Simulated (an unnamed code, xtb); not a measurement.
Stretching the C1–C2 bond in C2H6 (SMILES CC) (multiplicity 1 held, fragments rigid). Energies count from the point at 1.526 Å.
Geometry at that point (charge 0, multiplicity 1):
```xyz
8

C     -0.75866     0.08124    -0.01306
C      0.75866    -0.08124     0.01306
H     -1.21870    -0.60098    -0.73078
H     -1.04441     1.09686    -0.29418
H     -1.19697    -0.12538     0.96539
H      1.04441    -1.09686     0.29418
H      1.21870     0.60098     0.73078
H      1.19697     0.12538    -0.96539
```

Restricted levels (R-, RO-) in cc, def2 and unpolarised 6-31G sets keep to the state of the molecule at rest. Unrestricted levels (U-) break spin symmetry where that is lower. Curves can end on different states.

Frozen-core correlation.

The values were computed with the unnamed code (Gaussian orbitals); xtb for the GFN methods. Values without a source in brackets are computed. The GFN methods have no spin term and hold the electronic entropy of 300 K.

One of these levels gives 146.29 kcal/mol for the energy at R = 4.884 Å. Which?
A) R-HF/cc-pVDZ
B) U-SCS-MP2/cc-pVDZ
C) R-CCSD(T)/cc-pVDZ
D) GFN2-xTB

D, GFN2-xTB. The others give 214.84 (R-HF/cc-pVDZ), 112.74 (U-SCS-MP2/cc-pVDZ), 98.24 (R-CCSD(T)/cc-pVDZ). This far out, the R-CCSD(T) value lies well below that of U-CCSD(T) in the same basis: this is a failure of coupled cluster on a closed-shell reference, not the bond's true energy.

Doubts at one or more of the structures used: a restricted determinant that unrestricted orbitals would lower (R-HF/cc-pVDZ, R-CCSD(T)/cc-pVDZ); a spin-contaminated determinant (U-SCS-MP2/cc-pVDZ); other coupled-cluster roots lie near (R-CCSD(T)/cc-pVDZ).

The unnamed code is a program for electronic structure.
